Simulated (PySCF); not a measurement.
Molecule: SMILES CC(C)[N+](=O)[O-], C3H7NO2.

Atom-mapped SMILES (the numbers label the heavy atoms): `[CH3:1][CH:2]([CH3:3])[N+:4](=[O:5])[O-:6]`. Hydrogens are named by the atom that carries them.

Geometry PBE0-D3(BJ)/def2-SVP throughout; GIAO in PySCF 2.14, gas phase, one conformer, non-relativistic; equivalent atoms averaged; basis pcSseg-1.

Question: How do the shifts δ (against TMS, NH3, H2O at the same level) depend on the functional? (ppm; last column core-seconds on 1 thread of an Arm Neoverse V2, shared host; the GGAs took longer than the global hybrids here, which isn't the general rule, and the cause wasn't traced)

Answer: 
```tsv
functional	kind	C2	C1/C3	N4	O5/O6	H(C2)	H(C1)/H(C3)	core-s
KT2	GGA	79.4	23.2	393.5	608.6	4.16	1.45	14
KT3	GGA	78.3	23.0	386.5	608.8	4.13	1.44	14
B97-D	GGA	80.6	23.6	398.3	631.0	4.20	1.47	14
B3LYP	global hybrid	82.4	23.2	434.3	666.2	4.18	1.46	7.9
PBE0	global hybrid	80.2	22.5	428.5	659.7	4.16	1.45	7.8
mPW1PW91	global hybrid	80.4	22.6	430.1	661.8	4.16	1.46	8
```

Question: Which nucleus moves most, in ppm?

Answer: O5/O6 (oxygen bonded to N): from 608.6 ppm with KT2 to 666.2 ppm with B3LYP. The smallest spread is 0.03 ppm, at H(C1)/H(C3). Proton shifts span only some 12 ppm, so a few tenths of a ppm matter as much there as several ppm in carbon.
